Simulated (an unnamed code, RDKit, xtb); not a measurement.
Molecule: glyoxal, C2H2O2 (charge 0, singlet). SMILES: O=CC=O

Atoms: C1, C2, O3, H4, O5, H6. Bonds: C1-C2, C1-O3, C1-H4, C2-O5, C2-H6.

Optimised bond lengths (Å) and angles (degrees) at several levels: MMFF94 with RDKit; UFF with RDKit; GFN1-xTB with xtb; GFN2-xTB with xtb; B3LYP-D3(BJ)/def2-TZVP with the unnamed code.

| coordinate | MMFF94 | UFF | GFN1-xTB | GFN2-xTB | B3LYP-D3(BJ)/def2-TZVP |
|---|---|---|---|---|---|
| C1-C2 | 1.499 | 1.462 | 1.533 | 1.517 | 1.524 |
| C1-O3 | 1.220 | 1.258 | 1.195 | 1.197 | 1.201 |
| C1-H4 | 1.101 | 1.082 | 1.107 | 1.105 | 1.107 |
| C2-C1-O3 | 119.9 | 120.1 | 121.6 | 123.1 | 121.6 |
| C2-C1-H4 | 115.0 | 120.2 | 114.3 | 113.6 | 114.8 |
